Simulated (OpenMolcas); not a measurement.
**PH3 (phosphine) at 6 levels**

Wanted: a comparison of 6 runs (HF/STO-3G, UHF/STO-3G, M06-2X/STO-3G, PBE0/STO-3G, UPBE/STO-3G, CCSD(T)/STO-3G) of PH3 (phosphine). 

The calculation is run with OpenMolcas 26.06.

## (1) The structure to begin with

The species is PH3 (4 atoms), meant as a singlet with charge 0. As SMILES, `P`. The P1–H3 distance was set to 2.840 Å, away from the relaxed value. At this shape a bond of the SMILES string is far longer than usual.

Bond lengths: P1–H2 1.420 Å, P1–H4 1.420 Å. Angles: H2–P1–H4 93.1°.

## (2) The energy at HF/STO-3G (run 1)

Contents of run.inp:

```
&GATEWAY
  BasLib
  $CurrDir
  Coord
  4
  angstrom
  P        1.697467       0.009992      -0.608393
  H        1.982367       0.302492       0.751407
  H       -1.005500      -0.663000      -0.057200
  H        1.380167       1.359992      -0.912493
  Basis
  STO-3G
  Group
  NoSym

&SEWARD

&SCF
  Thresholds
  1e-10 1e-07 1e-07 1e-05
  PrOrbitals
  1 1
```

The basis set STO-3G is read from a file made from the Basis Set Exchange's data (not shown).

Launch:

```
$ export MOLCAS_MEM=1860
$ pymolcas run.inp > run.log
```

The program printed:

```text
--- Start Module: gateway ---
[...]
--- Stop Module: gateway /rc=_RC_ALL_IS_WELL_ ---
--- Start Module: seward ---
[...]
      Basis functions           12
--- Stop Module: seward /rc=_RC_ALL_IS_WELL_ ---
--- Start Module: scf ---
[...]
       Convergence after  11 Iterations
[...]
::    Total SCF energy                               -338.3443447911
[...]
      Total spin, S                                     0.0000000000
[...]
      Total electronic charge=   18.000000
      Total            charge=   -0.000000
[...]
      Dipole Moment (debye):
      Origin of the operator (angstrom)=    1.6164    0.0387   -0.5608
                   X=  1.5763E+00               Y=  9.2730E-01               Z=  1.8370E-02           Total=  1.8289E+00
      Quadrupole Moment (debye*angstrom):
[...]
--- Stop Module: scf /rc=_RC_ALL_IS_WELL_ ---
[...]
```

It took 1.6 s on 1 thread of Arm Neoverse V1, shared host; peak memory 0.37 GiB.

## (3) The energy at UHF/STO-3G (run 2)

Contents of run.input:

```
&GATEWAY
BASLIB=$CurrDir
COORD
4
angstrom
P        1.697467       0.009992      -0.608393
H        1.982367       0.302492       0.751407
H       -1.005500      -0.663000      -0.057200
H        1.380167       1.359992      -0.912493
BASIS=STO-3G
GROUP=NoSym
&SEWARD
&SCF
UHF
THRESHOLDS=1e-10 1e-07 1e-07 1e-05
SCRAMBLE=0.25
PRORBITALS=1 1
```

The basis set STO-3G is read from a file made from the Basis Set Exchange's data (not shown).

Launch:

```
$ export MOLCAS_MEM=1860
$ pymolcas run.input > run.log
```

The program printed:

```text
--- Start Module: gateway ---
[...]
--- Stop Module: gateway /rc=_RC_ALL_IS_WELL_ ---
--- Start Module: seward ---
[...]
      Basis functions           12
--- Stop Module: seward /rc=_RC_ALL_IS_WELL_ ---
--- Start Module: scf ---
[...]
       Convergence after  22 Iterations
[...]
::    Total SCF energy                               -338.4971047160
[...]
      Total spin, S                                     0.6088486752
[...]
      Total electronic charge=   18.000000
      Total            charge=   -0.000000
[...]
      Dipole Moment (debye):
      Origin of the operator (angstrom)=    1.6164    0.0387   -0.5608
                   X=  4.7252E-02               Y=  3.9369E-01               Z=  2.3305E-01           Total=  4.5994E-01
      Quadrupole Moment (debye*angstrom):
[...]
--- Stop Module: scf /rc=_RC_ALL_IS_WELL_ ---
[...]
```

Run time: 1.9 s. Hardware: 1 thread of Arm Neoverse V1, shared host; peak memory 0.37 GiB.

Runs 3 to 4 aren't shown in full; the table further down has their settings and results.

## (4) The energy at UPBE/STO-3G (run 5)

Contents of run.inp:

```
* H3P Kohn-Sham DFT

&GATEWAY
 BasLib=$CurrDir
 Coord
 4
 angstrom
 P        1.697467       0.009992      -0.608393
 H        1.982367       0.302492       0.751407
 H       -1.005500      -0.663000      -0.057200
 H        1.380167       1.359992      -0.912493
 Basis=STO-3G
 Group=NoSym

&SEWARD
 GridInput
 Grid=UltraFine
 End of Grid

&SCF
 UHF
 KSDFT=PBE
 Thresholds=1e-10 1e-07 1e-07 1e-05
 Scramble=0.25
 PrOrbitals=1 1
```

The basis set STO-3G is read from a file made from the Basis Set Exchange's data (not shown).

Launch:

```
$ export MOLCAS_MEM=1860
$ pymolcas run.inp > run.log
```

The program printed:

```text
--- Start Module: gateway ---
[...]
--- Stop Module: gateway /rc=_RC_ALL_IS_WELL_ ---
--- Start Module: seward ---
[...]
      Basis functions           12
--- Stop Module: seward /rc=_RC_ALL_IS_WELL_ ---
--- Start Module: scf ---
[...]
       Convergence after  26 Iterations
[...]
::    Total KS-DFT energy                            -338.9084580962
[...]
      Total spin, S                                     0.5505083623
[...]
      Total electronic charge=   18.000000
      Total            charge=   -0.000000
[...]
      Dipole Moment (debye):
      Origin of the operator (angstrom)=    1.6164    0.0387   -0.5608
                   X=  2.2094E-01               Y=  5.1910E-01               Z=  2.4984E-01           Total=  6.1701E-01
      Quadrupole Moment (debye*angstrom):
[...]
--- Stop Module: scf /rc=_RC_ALL_IS_WELL_ ---
[...]
```

It took 8.4 s on 1 thread of Arm Neoverse V1, shared host; peak memory 0.37 GiB.

## (5) The energy at CCSD(T)/STO-3G (run 6)

Contents of run.input:

```
&GATEWAY
 BasLib
 $CurrDir
 Coord
 4
 angstrom
 P        1.697467       0.009992      -0.608393
 H        1.982367       0.302492       0.751407
 H       -1.005500      -0.663000      -0.057200
 H        1.380167       1.359992      -0.912493
 Basis
 STO-3G
 Group
 NoSym

&SEWARD

&SCF
 Thresholds
 1e-10 1e-07 1e-07 1e-05
 PrOrbitals
 1 1

&RASSCF
 FileOrb
 $Project.ScfOrb
 Spin
 1
 Nactel
 0 0 0
 Inactive
 9
 Ras2
 0
 OutOrbitals
 Canonical
 OrbListing
 Nothing

&MOTRA
 JobIph
 Frozen
 5

&CCSDT
 CCT
 Triples
 2
 Iterations
 80
 Accuracy
 1e-08
 Extrapolation
 5 4
```

The basis set STO-3G is read from a file made from the Basis Set Exchange's data (not shown).

Launch:

```
$ export MOLCAS_MEM=1860
$ pymolcas run.input > run.log
```

The program printed:

```text
--- Start Module: gateway ---
[...]
--- Stop Module: gateway /rc=_RC_ALL_IS_WELL_ ---
[...]
      Basis functions           12
[...]
       Convergence after  11 Iterations
[...]
::    Total SCF energy                               -338.3443447911
[...]
      Total spin, S                                     0.0000000000
[...]
      Number of active orbitals                  0
[...]
      Spin quantum number                      0.0
[...]
      Active orbitals                            0
[...]
      Number of CSFs                             1
[...]
      Number of root(s) required                 1
[...]
      Convergence after  4 iterations
[...]
      Natural orbitals and occupation numbers for root  1
      ************************************************************************************************************************
      *                                                    Final results                                                     *
      ************************************************************************************************************************
[...]
::    RASSCF root number  1 Total energy:   -338.34434479
[...]
      Total electronic charge=   18.000000
      Total            charge=   -0.000000
[...]
      Dipole Moment (debye):
      Origin of the operator (angstrom)=    1.6164    0.0387   -0.5608
                   X=  1.5763E+00               Y=  9.2730E-01               Z=  1.8370E-02           Total=  1.8289E+00
      Quadrupole Moment (debye*angstrom):
[...]
--- Start Module: motra ---
[...]
--- Stop Module: motra /rc=_RC_ALL_IS_WELL_ ---
--- Start Module: ccsdt ---
[...]
      Convergence after                    18  Iterations
      Total energy (diff) :    -338.54613397      -0.00000001
[...]
 METHOD                       : CCSD+T(CCSD)+<T3(1)WT1> = CCSD(T)
[...]
       CCSD     =      -338.5461339704403
[...]
```

Run time: 2.2 s. Hardware: 1 thread of Arm Neoverse V1, shared host; peak memory 0.37 GiB.

## (6) All runs side by side

```
run           level  scramble  integration grid  energy (Eh)  dipole moment (D) of the reference  HOMO energy (eV)  LUMO energy (eV)  wall time
  1       HF/STO-3G         –                 –  -338.344345                                1.83             -4.74              2.72      1.6 s
  2      UHF/STO-3G      0.25                 –  -338.497105                                0.46             -7.50              6.85      1.9 s
  3   M06-2X/STO-3G         –         UltraFine  -339.028402                                1.33             -4.27              0.39      4.2 s
  4     PBE0/STO-3G         –         UltraFine  -338.911698                                1.33             -3.51             -0.44      4.2 s
  5     UPBE/STO-3G      0.25         UltraFine  -338.908458                                0.62             -2.49             -0.03      8.4 s
  6  CCSD(T)/STO-3G         –                 –  -338.546762                                1.83             -4.74              2.72      2.2 s
```

## (7) Results

| quantity | value |
| --- | --- |
| run 6: total energy | -338.54676 Eh |
| run 6: dipole moment (mean-field density) | 1.83 D |
| run 6: HOMO energy (Hartree–Fock orbitals) | -4.74 eV |
| run 6: LUMO energy (Hartree–Fock orbitals) | 2.72 eV |
| run 6: HOMO–LUMO gap (Hartree–Fock orbitals) | 7.46 eV |
| run 6: correlation energy (5 core orbitals frozen) | -202.4 mEh |
| run 6: (T) correction | -0.63 mEh |

**Reading.** Over runs 1, 2, 3, 4, 5 the dipole moment (its size) runs from 0.46 D (UHF/STO-3G) to 1.83 D (HF/STO-3G). Over runs 1, 2, 3, 4, 5 the HOMO–LUMO gap runs from 2.46 eV (UPBE/STO-3G) to 14.35 eV (UHF/STO-3G). Totals of different functionals can't be ranked against each other. In runs 1, 2, 3, 4, 5, 6 the basis is minimal, so the values are rough. In runs 1, 3, 4, 6 a closed-shell determinant meets a far-stretched bond, which it describes badly. Spin contamination of the reference: run 2 ⟨S²⟩ = 0.98, run 5 ⟨S²⟩ = 0.85. Where it is this large, the reference is a mixture of spin states, and values that rest on it are in doubt. All runs together took 23 s, the longest 8.4 s.
